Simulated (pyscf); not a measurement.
**Routes from H₃C–CH₂–CH₃ (SMILES CCC) + H• (SMILES [H])**

Candidate steps break at most two bonds and form at most two. Each was searched with GFN2-xTB (tblite) first. Optimised with ωB97X-D3(BJ)/def2-SVP in PySCF. Energies: ωB97M-D3(BJ)/def2-TZVP, kJ/mol, from the separated reactants, doublet surface; ΔG‡ with ideal gas, 1 atm, RRHO with modes under 100 cm⁻¹ raised to 100, one conformer, R ln 2 for chiral ones without a mode under 150 cm⁻¹.

```csv
products,type,ΔE‡,ΔE,ΔG‡ 298 K,ΔG‡ 900 K,ν‡ (cm⁻¹)
H₃C–CH•–CH₃ + H₂,hydrogen abstraction,35.8,-12.1,50.3,103.6,1361i
CH₄ + •H₂C–CH₃,substitution at C,149.9,-68.7,175.1,231.5,1571i
```

Candidates for which no direct saddle was found, with how the search ended (this doesn't prove that none exists):
- •H₂C–CH₂–CH₃ + H₂ by a concerted exchange (H• binds to one end carbon while one hydrogen from each end leaves as H₂): saddle search did not converge. This says nothing about plain abstraction of an end hydrogen, which gives the same products and is not listed here.

Plain bond fissions and candidates not yet searched are not listed, and one of them may be faster. Each barrier is that of the saddle found; lower ones may exist.
